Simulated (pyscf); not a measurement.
Thermochemistry of product channels of H₃C–AlH–CH₃ + H atom (H•) on the doublet surface, in kcal/mol, from ωB97M-D3(BJ)/def2-TZVP energies (ideal gas, 1 atm, RRHO with modes under 100 cm⁻¹ raised to 100, one conformer, R ln 2 for chiral ones without a mode under 150 cm⁻¹). Single points on ωB97X-D3(BJ)/def2-SVP structures (PySCF, gas phase). The structure of H₃C–AlH–CH₃ isn't quite a minimum: it keeps one small imaginary mode (29i cm⁻¹), which is also counted as 100 cm⁻¹, and its symmetry number is taken as 1.

| products | ΔE | ΔH(298 K) | ΔG(298 K) | ΔG(900 K) |
|---|---|---|---|---|
| •H₂C–AlH–CH₃ + hydrogen (H₂) | ___ | -5.1 | -6.0 | ___ |
| [H₃C–Al–CH₃]• + hydrogen (H₂) | ___ | -16.3 | -17.1 | -18.3 |
| methane (CH₄) + [H₃C–AlH]• | -24.6 | -20.2 | -22.1 | -23.7 |

Question: What belongs in the gaps?

Answer: 
- •H₂C–AlH–CH₃ + hydrogen (H₂), ΔE: -3.9
- •H₂C–AlH–CH₃ + hydrogen (H₂), ΔG(900 K): -8.2
- [H₃C–Al–CH₃]• + hydrogen (H₂), ΔE: -18.2

These are energies of the channels, which say nothing of barriers.
